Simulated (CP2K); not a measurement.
**PM3 run of C3H7FN (SMILES [NH]CCCF)**

What is the vertical electron affinity of C3H7FN at PM3? 

The calculation is run with CP2K 2026.2.

4 further runs of the same task are left out: 1 that didn't finish, 3 set aside as unsound or not needed.

## (1) Starting point

C3H7FN has 12 atoms, charge 0, and is taken as a doublet. SMILES: `[NH]CCCF`. Geometry: relaxed at GFN2-xTB. This is one conformer, not always the lowest.

Bond lengths: N1–C2 1.394 Å, C2–C3 1.536 Å, C3–C4 1.522 Å, C4–F5 1.370 Å, N1–H6 1.017 Å, C2–H7 1.107 Å, C2–H8 1.110 Å, C3–H9 1.090 Å, C3–H10 1.090 Å, C4–H11 1.097 Å, C4–H12 1.095 Å. Some angles: N1–C2–C3 110.8°, C2–C3–C4 111.7°, C3–C4–F5 111.4°, N1–C2–H7 114.7°, N1–C2–H8 107.5°, C3–C2–H7 110.8°, C3–C2–H8 107.6°, C2–N1–H6 112.3°, C2–C3–H9 110.7°, C2–C3–H10 107.7°.

## (2) Energy and forces at PM3

The input, qs.inp:

```
&GLOBAL
 PROJECT_NAME qs
 RUN_TYPE ENERGY_FORCE
 PRINT_LEVEL MEDIUM
&END
&FORCE_EVAL
 METHOD QS
 &DFT
  CHARGE 0
  MULTIPLICITY 2
  SPIN_POLARIZED T
  &QS
   METHOD PM3
   EPS_DEFAULT 1.0E-10
   &SE
    &COULOMB
     CUTOFF [angstrom] 50
     RC_RANGE [angstrom] 0
    &END
    &EXCHANGE
     CUTOFF [angstrom] 50
     RC_RANGE [angstrom] 0
    &END
   &END
  &END
  ! cluster boundary conditions
  &POISSON
   PERIODIC NONE
   POISSON_SOLVER ANALYTIC
  &END
  ! self-consistent field
  &SCF
   SCF_GUESS ATOMIC
   EPS_SCF 1.0E-06
   MAX_SCF 80
   ADDED_MOS 2
   &DIAGONALIZATION
    ALGORITHM STANDARD
   &END
   &MIXING
    METHOD DIRECT_P_MIXING
    ALPHA 0.4
   &END
  &END
  ! extra output
  &PRINT
   &MOMENTS
    PERIODIC F
    REFERENCE COM
    MAX_MOMENT 1
   &END
   &MO ON
    ENERGIES T
    OCCUPATION_NUMBERS T
    NDIGITS 6
    &EACH
     QS_SCF 0
    &END
    ADD_LAST NUMERIC
   &END
   &HIRSHFELD OFF
   &END
  &END
 &END
 ! atoms, cell and kinds
 &SUBSYS
  ! box in angstrom
  &CELL
   ABC [angstrom] 14 13.6 13.3
   PERIODIC NONE
  &END
  &COORD
   N     -1.339500     0.042080     1.351140
   C     -0.581390    -0.768870     0.508490
   C      0.764700    -0.106320     0.178860
   C      0.659280     0.811390    -1.031290
   F     -0.202730     1.849980    -0.798200
   H     -2.330000    -0.185460     1.317130
   H     -1.099280    -1.087040    -0.416140
   H     -0.367700    -1.710180     1.056050
   H      1.522960    -0.859310    -0.037730
   H      1.068910     0.477310     1.047500
   H      0.273930     0.277610    -1.908170
   H      1.630830     1.258800    -1.267640
  &END
  &TOPOLOGY
   &CENTER_COORDINATES
   &END
  &END
 &END
 ! extra output
 &PRINT
  &FORCES ON
  &END
 &END
&END
```

Run with:

```
$ OMP_NUM_THREADS=1 cp2k.psmp -i qs.inp > qs.out 2>&1
```

The log of the run, shortened:

```text
CP2K| version string:                                       CP2K version 2026.2
[...]
 GLOBAL| Method name                                                        CP2K
[...]
 GLOBAL| Run type                                                   ENERGY_FORCE
[...]
                             - Atoms:                                         12
[...]
                             - Spherical basis functions:                     27
[...]
 Number of electrons:                                                         16
[...]
     1 P_Mix/Diag. 0.40E+00    0.0     0.43544557       -31.5725525839 -3.16E+01
[...]
    19 DIIS/Diag.  0.50E-06    0.0     0.00000051       -39.1418276676 -5.78E-12
  *** SCF run converged in    19 steps ***
  Core-core repulsion energy [eV]:                           2409.94771725188639
  Core Hamiltonian energy [eV]:                             -1705.82205742619931
  Two-electron integral energy [eV]:                        -3538.45791467271874
  Electronic energy [eV]:                                   -3475.05101476255868
  Total energy [eV]:                                        -1065.10329751067229
  Atomic reference energy [eV]:                              1064.10020197451718
  Heat of formation [kcal/mol]:                               -23.13193442420650
[...]
 SE_DIPOLE| Moment [Debye]         -0.50003945       2.61893171       1.14627571
 SE_DIPOLE| Derivative [a.u.]       0.00000000       0.00000000       0.00000000
 ENERGY| Total FORCE_EVAL ( QS ) energy [hartree]            -39.141827667616255
 FORCES| Atomic forces [hartree/bohr]
 FORCES|   Atom     x               y               z               |f|
 FORCES|      1 -4.50479980E-02  1.01788742E-02  1.81537444E-02   4.96234828E-02
 FORCES|      2  2.75905023E-02 -2.03933585E-02 -1.96697496E-02   3.95477424E-02
 FORCES|      3 -1.52362661E-02  1.51115290E-03 -4.43995041E-03   1.59417862E-02
 FORCES|      4 -1.03003664E-02  1.03156101E-02  5.39400097E-03   1.55436356E-02
 FORCES|      5  7.09895122E-03 -6.73426050E-03 -4.75754347E-03   1.08802386E-02
 FORCES|      6  2.15281500E-02  6.87059814E-03  2.60959246E-03   2.27481061E-02
 FORCES|      7 -2.51081180E-03  1.25972187E-03 -3.35106984E-03   4.37272731E-03
 FORCES|      8 -2.10624907E-03 -2.00626563E-03  3.44707034E-03   4.51039698E-03
 FORCES|      9  6.55882547E-03 -6.61901677E-03  3.62875319E-04   9.32530177E-03
 FORCES|     10  9.78894293E-03  4.54160847E-03  8.86136495E-03   1.39632876E-02
 FORCES|     11 -4.62700232E-04 -7.50059367E-04 -4.20592908E-03   4.29726890E-03
 FORCES|     12  3.09901979E-03  1.82539504E-03 -2.40440607E-03   4.32633324E-03
 FORCES| Sum     9.50628465E-16  6.10622664E-16 -8.29197822E-16
[...]
```

Wall time 0.54 s (1 thread of Arm Neoverse N1, shared host); peak memory 0.14 GiB.

## (3) The singlet anion, same level

The input, gas.inp:

```
&FORCE_EVAL
  METHOD Quickstep
  &DFT
    CHARGE -1
    MULTIPLICITY 1
    &QS
      METHOD PM3
      EPS_DEFAULT 1.0E-10
      &SE
        &COULOMB
          CUTOFF [angstrom] 50
          RC_RANGE [angstrom] 0
        &END
        &EXCHANGE
          CUTOFF [angstrom] 50
          RC_RANGE [angstrom] 0
        &END
      &END
    &END
    &POISSON
      PERIODIC NONE
      POISSON_SOLVER ANALYTIC
    &END
    &SCF
      SCF_GUESS ATOMIC
      EPS_SCF 1.0E-06
      MAX_SCF 80
      ADDED_MOS 4
      &DIAGONALIZATION
        ALGORITHM STANDARD
      &END
      &MIXING
        METHOD DIRECT_P_MIXING
        ALPHA 0.4
      &END
    &END
    &PRINT
      &MOMENTS
        PERIODIC F
        REFERENCE COM
        MAX_MOMENT 1
      &END
      &MO ON
        ENERGIES T
        OCCUPATION_NUMBERS T
        NDIGITS 6
        &EACH
          QS_SCF 0
        &END
        ADD_LAST NUMERIC
      &END
      &HIRSHFELD OFF
      &END
    &END
  &END
  &SUBSYS
    &CELL
      ABC [angstrom] 14 13.6 13.3
      PERIODIC NONE
    &END
    &COORD
      N     -1.339500     0.042080     1.351140
      C     -0.581390    -0.768870     0.508490
      C      0.764700    -0.106320     0.178860
      C      0.659280     0.811390    -1.031290
      F     -0.202730     1.849980    -0.798200
      H     -2.330000    -0.185460     1.317130
      H     -1.099280    -1.087040    -0.416140
      H     -0.367700    -1.710180     1.056050
      H      1.522960    -0.859310    -0.037730
      H      1.068910     0.477310     1.047500
      H      0.273930     0.277610    -1.908170
      H      1.630830     1.258800    -1.267640
    &END
    &TOPOLOGY
      &CENTER_COORDINATES
      &END
    &END
  &END
  &PRINT
    &FORCES ON
    &END
  &END
&END

&GLOBAL
  PROJECT gas
  RUN_TYPE ENERGY_FORCE
  PRINT_LEVEL MEDIUM
&END
```

Run with:

```
$ OMP_NUM_THREADS=1 cp2k.psmp gas.inp > gas.out
```

The log of the run, shortened:

```text
CP2K| version string:                                       CP2K version 2026.2
[...]
 GLOBAL| Method name                                                        CP2K
[...]
 GLOBAL| Run type                                                   ENERGY_FORCE
[...]
                             - Atoms:                                         12
[...]
                             - Spherical basis functions:                     27
[...]
 Number of electrons:                                                         32
[...]
     1 P_Mix/Diag. 0.40E+00    0.0     0.87763683       -31.7835938137 -3.18E+01
[...]
    16 DIIS/Diag.  0.37E-06    0.0     0.00000068       -39.1501123484 -1.53E-11
  *** SCF run converged in    16 steps ***
  Core-core repulsion energy [eV]:                           2409.94771725188639
  Core Hamiltonian energy [eV]:                             -1737.56126188835310
  Two-electron integral energy [eV]:                        -3475.43038100609192
  Electronic energy [eV]:                                   -3475.27645239139929
  Total energy [eV]:                                        -1065.32873513951267
  Atomic reference energy [eV]:                              1064.10020197451718
  Heat of formation [kcal/mol]:                               -28.33065005908391
[...]
 SE_DIPOLE| Moment [Debye]         -4.83563794      -0.55094352       6.09882578
 SE_DIPOLE| Derivative [a.u.]       0.00000000       0.00000000       0.00000000
 ENERGY| Total FORCE_EVAL ( QS ) energy [hartree]            -39.150112348397407
[...]
```

Run time: 0.48 s. Hardware: 1 thread of Arm Neoverse N1, shared host; peak memory 0.14 GiB.

## (4) Summary of results

Level: PM3.

| quantity | value |
| --- | --- |
| doublet C3H7FN: total energy | -39.14183 Eh |
| doublet C3H7FN: dipole moment | 2.90 D |
| doublet C3H7FN: HOMO energy (highest over α and β) | -10.18 eV |
| doublet C3H7FN: LUMO energy (lowest over α and β) | 0.34 eV |
| doublet C3H7FN: heat of formation at this unrelaxed shape | -23.1 kcal/mol |
| doublet C3H7FN: largest force on an atom | 2.552 eV/Å |
| singlet anion: total energy | -39.15011 Eh |
| singlet anion: HOMO energy | -0.82 eV |
| singlet anion: LUMO energy | 7.12 eV |
| singlet anion: HOMO–LUMO gap | 7.94 eV |
| singlet anion: heat of formation at this unrelaxed shape | -28.3 kcal/mol |
| singlet anion: largest force on an atom | 2.323 eV/Å |
| vertical electron affinity (to the singlet anion) | 0.225 eV |

What this shows: At fixed nuclei the extra electron is bound by 0.23 eV (21.8 kJ/mol). The largest force (doublet C3H7FN) is 2.55 eV/Å: the shape isn't a stationary point for this species at this level. A minimal valence basis can't be trusted even for the sign of an electron affinity.
